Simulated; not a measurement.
Input:

Input:
```yaml
crystal:
  periodic: [false, false, false]
  atoms:
    - {symbol: N, position_ang: [-0.01145875, -0.00903780, 1.39223881]}
    - {symbol: C, position_ang: [0.01263897, 0.00996867, -1.53563569]}
    - {symbol: C, position_ang: [-0.00474267, 1.12265867, 0.67570418]}
    - {symbol: C, position_ang: [-0.00625950, -1.13133635, 0.66105976]}
    - {symbol: C, position_ang: [0.00517208, -1.15387594, -0.73066420]}
    - {symbol: C, position_ang: [0.00673140, 1.16326450, -0.71560952]}
    - {symbol: H, position_ang: [-0.00886093, 2.04844858, 1.25811413]}
    - {symbol: H, position_ang: [-0.01162882, -2.06460934, 1.23139120]}
    - {symbol: H, position_ang: [0.00828127, -2.14459563, -1.19613558]}
    - {symbol: H, position_ang: [0.01117802, 2.15994364, -1.16816858]}
basis:
  gaussian:
    orbitals: def2-TZVPD
hamiltonian:
  xc: {name: wB97M-V}
total_charge: -1
output: {forces: true}
```

Problem. What final total energy does it print?

Solution. -247.64474 Eh (wB97M-V/def2-TZVPD). The basis has 258 functions. The run takes roughly 50 core-seconds.

It need not be the lowest isomer of its formula. Whether it binds its extra electron was not tested at this geometry.
